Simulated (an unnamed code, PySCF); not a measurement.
Pair of molecules: C2H2 (SMILES C#C) (first 4 atoms) with C2H2 (SMILES C#C); geometry from B3LYP-D3(BJ)/def2-TZVP, rigid monomers moved along the line of their centres of mass till C2···H7 is 2.47 Å.
(charge 0, multiplicity 1):
```csv
atom,x (Å),y (Å),z (Å)
C,0.7375,-0.1307,-0.6673
C,-0.4347,0.0978,-0.7500
H,1.7786,-0.3337,-0.5954
H,-1.4755,0.3007,-0.8253
C,-0.0903,0.0091,2.7406
C,-0.1753,0.0176,3.9351
H,-0.0149,0.0013,1.6781
H,-0.2506,0.0249,4.9949
```

Monomers are frozen at their geometry in the pair; levels with a basis set take the counterpoise correction.

Cores are frozen in the correlated methods. CBS(a, b) extrapolates the correlation energy as X⁻³ and adds the Hartree–Fock energy of set b.

The values were computed with the unnamed code (Gaussian basis) for Hartree–Fock, density functionals and correlated methods; PySCF for the dispersion terms. Values without a source in brackets are computed.

Question: Predict the interaction energy from SCS-MP2/aug-cc-pVDZ.

Answer: -0.2 kcal/mol

Question: Give the interaction energy at the level MP2/CBS(aug-cc-pVDZ, aug-cc-pVTZ) + ΔCCSD(T)/aug-cc-pVDZ.

Answer: -1.0 kcal/mol

Question: Estimate the interaction energy that PBE0-D3(BJ)/def2-TZVPPD returns for this input.

Answer: -1.5 kcal/mol

The unnamed code is a quantum-chemistry and plane-wave program.
